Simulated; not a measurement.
Input file:

```yaml
crystal:
  periodic: [false, false, false]
  atoms:
    - {symbol: C, position_ang: [0.000000, 0.000000, 0.173431]}
    - {symbol: P, position_ang: [0.000000, 0.000000, -1.568392]}
    - {symbol: H, position_ang: [0.000000, 0.000000, 1.394960]}
basis:
  gaussian: {orbitals: aug-cc-pVDZ}
magnetization: {spin_polarized: false}
correlation: {method: mp2, electrons: outside_noble_gas}
```

```sh
$ dft run in.yaml --threads 1 --pin off --events-out ev --progress --plain --max-ram 2393MiB
```

The program prints:

```
605 factors; integrals over basis functions are off by at most 1.0e-3 eV
mean field evaluation 1: about -10314.2204 eV, gradient 1.5e1 eV
mean field evaluation 2: about -10314.2207 eV, gradient 1.5e1 eV
mean field evaluation 4: about -10315.0714 eV, gradient 3.1e0 eV
mean field evaluation 8: about -10315.1141 eV, gradient 5.6e-5 eV
mean field -10315.11414470 eV, -379.0734529824 hartree, gradient 1.2e-6 eV, S^2 0.000000; 0 other end points of the search recorded, 0 dependent functions left out; unrestricted orbitals would lower it
mean field evaluation 16: about -10316.0962 eV, gradient 5.1e-2 eV
6 core orbitals not correlated: weight in the atoms' cores, before any rotation towards them, 1.000 or more for the frozen orbitals, at most 0.000 for the correlated occupied ones
reference -10315.11414470 eV, -379.0734529824 hartree; 5, 5 occupied and 48, 48 virtual orbitals, 605 factors
second order -7.83888340 eV of doubles, -0.00000000 eV of singles
Total energy: -10322.95302811 eV, -379.3615266341 hartree
```

Ran on 1 thread of Arm Neoverse V1, shared host: 0.48 s wall, 0.15 GiB peak host memory.
